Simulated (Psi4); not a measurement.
# BNH6 (SMILES [BH3-][NH3+]): PBE0/def2-TZVP

Aim: the energy change on altering one bond length of BNH6 at PBE0/def2-TZVP, from 2 runs. 

Program for the calculation: Psi4 1.11.

1 further run of the same task is left out (set aside as unsound or not needed).

## (1) The structure to begin with

BNH6: 8 atoms, total charge 0, spin state singlet. As SMILES, `[BH3-][NH3+]`. The shape is that of a PBE0-D4/def2-TZVP optimisation.

Bond lengths: B1–N2 1.639 Å, B1–H3 1.212 Å, B1–H4 1.212 Å, B1–H5 1.212 Å, N2–H6 1.015 Å, N2–H7 1.015 Å, N2–H8 1.015 Å. Some angles: B1–N2–H6 110.9°, B1–N2–H7 110.9°, B1–N2–H8 110.9°, N2–B1–H3 105.3°, N2–B1–H4 105.3°, N2–B1–H5 105.3°, H6–N2–H7 108.0°, H6–N2–H8 108.0°, H7–N2–H8 108.0°, H3–B1–H4 113.3°.

## (2) Energy and forces at PBE0/def2-TZVP

job.json

```json
{
  "schema_name": "qcschema_input",
  "schema_version": 1,
  "molecule": {
    "schema_name": "qcschema_molecule",
    "schema_version": 2,
    "symbols": ["B", "N", "H", "H", "H", "H", "H", "H"],
    "geometry": [-0.36150461, 0.47394331, -1.46529364, 0.39022844, -0.48206913, 1.38271261, -0.14777658, -1.37647651, -2.79868439, -2.51824903, 1.22775506, -1.29861979, 1.14215047, 2.12896545, -1.96229161, 0.26607344, 0.95809115, 2.64315993, 2.18565724, -1.15518958, 1.42731014, -0.78234662, -1.88311208, 1.96626003],
    "molecular_charge": 0,
    "molecular_multiplicity": 1,
    "fix_symmetry": "c1"
  },
  "driver": "gradient",
  "model": {
    "method": "pbe0",
    "basis": "def2-TZVP"
  },
  "keywords": {
    "puream": true,
    "e_convergence": 1e-09,
    "d_convergence": 1e-08,
    "scf_type": "pk",
    "dft_radial_points": 99,
    "dft_spherical_points": 590
  }
}
```

The run is started by

```console
$ psi4 --qcschema job.json -n 1 --memory 1600MB
```

stdout:

```text
[...]
  Running in c1 symmetry.
[...]
  Nuclear repulsion =   40.754562780604559
[...]
  Multiplicity = 1
[...]
  Nalpha       = 9
  Nbeta        = 9
[...]
    Number of basis functions: 98
[...]
   @RKS iter   1:   -82.86453800423438   -2.93355e-01   7.48927e-03 ADIIS/DIIS
[...]
   @RKS iter   9:   -83.13544649770608   -2.89617e-11   6.67183e-09 DIIS
[...]
    Orbital Energies [Eh]
    ---------------------
    Doubly Occupied:
       1A    -14.460907     2A     -6.704316     3A     -0.977788
       4A     -0.567868     5A     -0.567838     6A     -0.532248
       7A     -0.370007     8A     -0.285886     9A     -0.285872
[...]
  @RKS Final Energy:   -83.13544649770608
   => Energetics <=
    Nuclear Repulsion Energy =             40.7545627806045587
    One-Electron Energy =                -191.1684668606058608
    Two-Electron Energy =                  77.2303072227787624
    DFT Exchange-Correlation Energy =      -9.9518496404835268
    Empirical Dispersion Energy =           0.0000000000000000
    VV10 Nonlocal Energy =                  0.0000000000000000
    Total Energy =                        -83.1354464977060843
[...]
 Multipole Moments:
 ------------------------------------------------------------------------------------
     Multipole            Electronic (a.u.)      Nuclear  (a.u.)        Total (a.u.)
 ------------------------------------------------------------------------------------
 L = 1.  Multiply by 2.5417464519 to convert [e a0] to [Debye]
 Dipole X            :          0.3962113            0.1242860            0.5204973
 Dipole Y            :         -0.5037003           -0.1581129           -0.6618132
 Dipole Z            :          1.5007257            0.4708985            1.9716242
 Magnitude           :                                                    2.1438787
[...]
  -Total Gradient:
     Atom            X                  Y                   Z
    ------   -----------------  -----------------  -----------------
       1        0.000008705986     0.000028567565    -0.000029944253
       2       -0.000062558543     0.000058368531    -0.000071573222
       3        0.000014616265    -0.000049209690     0.000016582789
       4       -0.000025134257    -0.000006495151     0.000046599943
       5        0.000021452749    -0.000000664367     0.000043672243
       6        0.000000567213     0.000062369936     0.000014528740
       7        0.000099951731    -0.000034360796    -0.000017336822
       8       -0.000057536702    -0.000058843083    -0.000002527995
[...]
```

The result, in JSON:

```text
{
 "driver": "gradient",
 "model": {
  "method": "pbe0",
  "basis": "def2-TZVP"
 },
 "success": true,
 "return_result": [8.705986490328138e-06, 2.8567564784615085e-05, -2.9944252819165407e-05, -6.255854331147642e-05, 5.8368530916334815e-05, -7.157322233017349e-05, 1.4616265354153862e-05, -4.920968954973126e-05, 1.658278919138001e-05, -2.513425675945702e-05, -6.495151474612826e-06, 4.6599942689066164e-05, 2.1452748569794622e-05, -6.643672084416519e-07, 4.367224271348974e-05, 5.672132590353596e-07, 6.236993613711883e-05, 1.4528739903291177e-05, 9.99517307433695e-05, -3.436079596438879e-05, -1.7336821536692148e-05, -5.7536701608518204e-05, -5.884308328304999e-05, -2.527994624738905e-06],
 "properties": {
  "calcinfo_nbasis": 98,
  "calcinfo_nmo": 98,
  "calcinfo_nalpha": 9,
  "calcinfo_nbeta": 9,
  "calcinfo_natom": 8,
  "nuclear_repulsion_energy": 40.75456278060456,
  "return_energy": -83.13544649770608,
  "return_gradient": [8.705986490328138e-06, 2.8567564784615085e-05, -2.9944252819165407e-05, -6.255854331147642e-05, 5.8368530916334815e-05, -7.157322233017349e-05, 1.4616265354153862e-05, -4.920968954973126e-05, 1.658278919138001e-05, -2.513425675945702e-05, -6.495151474612826e-06, 4.6599942689066164e-05, 2.1452748569794622e-05, -6.643672084416519e-07, 4.367224271348974e-05, 5.672132590353596e-07, 6.236993613711883e-05, 1.4528739903291177e-05, 9.99517307433695e-05, -3.436079596438879e-05, -1.7336821536692148e-05, -5.7536701608518204e-05, -5.884308328304999e-05, -2.527994624738905e-06],
  "scf_one_electron_energy": -191.16846686060586,
  "scf_two_electron_energy": 77.23030722277876,
  "scf_xc_energy": -9.951849640483527,
  "scf_dipole_moment": [0.5204972788636495, -0.6618131680353737, 1.9716241965074228],
  "scf_total_energy": -83.13544649770608,
  "scf_total_gradient": [8.705986490328138e-06, 2.8567564784615085e-05, -2.9944252819165407e-05, -6.255854331147642e-05, 5.8368530916334815e-05, -7.157322233017349e-05, 1.4616265354153862e-05, -4.920968954973126e-05, 1.658278919138001e-05, -2.513425675945702e-05, -6.495151474612826e-06, 4.6599942689066164e-05, 2.1452748569794622e-05, -6.643672084416519e-07, 4.367224271348974e-05, 5.672132590353596e-07, 6.236993613711883e-05, 1.4528739903291177e-05, 9.99517307433695e-05, -3.436079596438879e-05, -1.7336821536692148e-05, -5.7536701608518204e-05, -5.884308328304999e-05, -2.527994624738905e-06],
  "scf_iterations": 9
 }
}
```

Wall time 23 s (1 thread of Intel Xeon Platinum 8488C (Sapphire Rapids), shared host); peak memory 0.81 GiB.

## (3) The distorted shape at the same level

calc.inp

```
memory 1.6 GB

molecule system {
  0 1
  B
  N 1 1.638759
  H 1 1.8183 2 105.26545
  H 1 1.212215 2 105.26098 3 119.99688
  H 1 1.212161 4 113.33218 2 -114.50949
  H 2 1.01489 1 110.90891 5 59.9411
  H 2 1.014951 6 107.99025 1 121.72399
  H 2 1.014915 6 107.99934 7 116.54912
  symmetry c1
}

set globals {
  basis                def2-TZVP
  puream               true
  e_convergence        1e-09
  d_convergence        1e-08
  scf_type             pk
  dft_radial_points    99
  dft_spherical_points 590
}

result, w = gradient("pbe0", return_wfn=True)
oeprop(w, "LOWDIN_CHARGES", "MAYER_INDICES", "DIPOLE", title="PBE0")
```

The run is started by

```console
$ psi4 -n 1 calc.inp calc.out
```

calc.out:

```text
[...]
  Running in c1 symmetry.
[...]
  Nuclear repulsion =   39.567700655800131
[...]
  Multiplicity = 1
[...]
  Nalpha       = 9
  Nbeta        = 9
[...]
    Number of basis functions: 98
[...]
   @RKS iter   1:   -82.80844334404186   -3.40655e-01   7.39571e-03 DIIS/ADIIS
[...]
   @RKS iter  10:   -83.07542788236155   -9.18021e-12   4.17655e-09 DIIS
[...]
    Orbital Energies [Eh]
    ---------------------
    Doubly Occupied:
       1A    -14.475450     2A     -6.765343     3A     -0.991542
       4A     -0.580594     5A     -0.580221     6A     -0.540873
       7A     -0.377963     8A     -0.306406     9A     -0.239688
[...]
  @RKS Final Energy:   -83.07542788236155
   => Energetics <=
    Nuclear Repulsion Energy =             39.5677006558001310
    One-Electron Energy =                -188.5255092785077409
    Two-Electron Energy =                  75.7457168312484299
    DFT Exchange-Correlation Energy =      -9.8633360909023775
    Empirical Dispersion Energy =           0.0000000000000000
    VV10 Nonlocal Energy =                  0.0000000000000000
    Total Energy =                        -83.0754278823615522
[...]
  -Total Gradient:
     Atom            X                  Y                   Z
    ------   -----------------  -----------------  -----------------
       1       -0.000020709791    -0.039885172493     0.009341135270
       2        0.000030843014    -0.007998518090     0.005736136803
       3        0.000000219810     0.063193011997    -0.019918364575
       4        0.000866830591    -0.007832374540     0.001697181194
       5       -0.000844461734    -0.007828643773     0.001704071815
       6       -0.000009932101     0.001821542072     0.000994335367
       7       -0.000004738121    -0.000730610553     0.000231379063
       8       -0.000018046185    -0.000739149498     0.000213525115
[...]
 Multipole Moments:
 ------------------------------------------------------------------------------------
     Multipole            Electronic (a.u.)      Nuclear  (a.u.)        Total (a.u.)
 ------------------------------------------------------------------------------------
 L = 1.  Multiply by 2.5417464519 to convert [e a0] to [Debye]
 Dipole X            :         -0.0001105            0.0000176           -0.0000930
 Dipole Y            :         -1.0262431            0.4595985           -0.5666445
 Dipole Z            :          1.9492406            0.3866235            2.3358642
 Magnitude           :                                                    2.4036113
[...]
```

It took 24 s on 1 thread of Intel Xeon Platinum 8488C (Sapphire Rapids), shared host; peak memory 0.81 GiB.

## (4) What came out

Level: PBE0/def2-TZVP.

| quantity | value |
| --- | --- |
| first shape: total energy | -83.13545 Eh |
| first shape: dipole moment | 5.45 D |
| first shape: HOMO energy | -7.78 eV |
| first shape: LUMO energy | -0.01 eV |
| first shape: HOMO–LUMO gap | 7.77 eV |
| first shape: largest force on an atom | 0.006 eV/Å |
| distorted shape: total energy | -83.07543 Eh |
| distorted shape: dipole moment | 6.11 D |
| distorted shape: HOMO energy | -6.52 eV |
| distorted shape: LUMO energy | -0.18 eV |
| distorted shape: HOMO–LUMO gap | 6.34 eV |
| distorted shape: largest force on an atom | 3.407 eV/Å |
| energy change with the B1–H3 bond stretched from 1.212 to 1.818 Å | 1.633 eV |

**Reading.** With the B1–H3 bond stretched from 1.212 to 1.818 Å the energy rises by 1.63 eV (38 kcal/mol).
